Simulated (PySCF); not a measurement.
Species: C3H7P.
Z-matrix (Å and degrees, PBE0-D3(BJ)/def2-SVP geometry), rows numbered from 1:
```
C 
C   1  1.3363
P   2  1.8209  1  126.74
C   3  1.8571  2  100.46  1   117.72
H   1  1.0951  2  121.75  3    -5.34
H   1  1.0946  2  121.44  3   174.25
H   2  1.0987  1  118.75  3  -174.14
H   3  1.4290  2   97.02  1    18.06
H   4  1.0993  3  113.16  2   -48.80
H   4  1.1003  3  108.86  2  -170.69
H   4  1.1004  3  108.78  2    72.49
```

The closed-shell ground state was solved at several levels (PySCF, density fitting, gas phase, non-relativistic).

```tsv
level	basis functions	HOMO (eV)	LUMO (eV)	gap (eV)	dipole (D)
CAM-B3LYP/pcSseg-2	249	-7.88	0.70	8.58	1.18
wB97X-D/pcSseg-2	249	-8.42	1.40	9.82	1.23
PBE0/6-311+G(2d,p)	158	-6.60	-0.41	6.19	1.25
BHandHLYP/pcSseg-2	249	-7.56	0.63	8.19	1.18
PBE0/def2-TZVP	172	-6.58	-0.29	6.29	1.21
PBE0/def2-SVP	95	-6.52	-0.06	6.46	1.18
PBE0/6-31G*	74	-6.40	0.17	6.57	1.34
B97-2/pcSseg-2	249	-6.38	-0.41	5.97	1.21
PBE0/6-31G	54	-6.37	0.22	6.59	1.51
```

Task: Estimate the row for LC-wPBE/pcSseg-2, a basis of 249 functions; the other rows only guide the guess.

Result: HOMO -9.19 eV, LUMO 1.84 eV, gap 11.03 eV, dipole 1.27 D.

Task: Over all these levels, which gives the widest orbital gap and which the narrowest?

Result: LC-wPBE/pcSseg-2 (range-separated hybrid) has the widest, 11.03 eV, and B97-2/pcSseg-2 (global hybrid, 21 % exact exchange) the narrowest, 5.97 eV. The two share the basis. From the narrowest to the widest the HOMO moves by -2.81 eV and the LUMO by +2.25 eV.

Task: How much does the basis alone move the frontier levels among the 5 PBE0 rows?

Result: The HOMO by 0.23 eV and the LUMO by 0.63 eV. By rising basis size (HOMO, LUMO in eV): 6-31G -6.37, 0.22; 6-31G* -6.40, 0.17; def2-SVP -6.52, -0.06; 6-311+G(2d,p) -6.60, -0.41; def2-TZVP -6.58, -0.29.

Task: How far do the dipole and the HOMO energy spread over the levels?

Result: The dipole runs from 1.18 to 1.51 D (mean 1.26 D) and the HOMO from -9.19 to -6.37 eV.

One conformer stands for the species.

Run times: 10 timed runs behind this (inputs of 11 atoms) took 4.1 to 42 s of wall time each (median 19 s), on one thread of Arm Neoverse V1. Of these: PBE0/6-31G NMR shielding, 4.1 s; PBE0/def2-SVP NMR shielding, 5.8 s; PBE0/def2-TZVP NMR shielding, 17 s; BHandHLYP/pcSseg-2 NMR shielding, 22 s; wB97X-D/pcSseg-2 NMR shielding, 33 s; LC-wPBE/pcSseg-2 NMR shielding, 42 s. The times give a sense of scale, and aren't a controlled comparison. The hosts were shared with other jobs, which can slow a run.
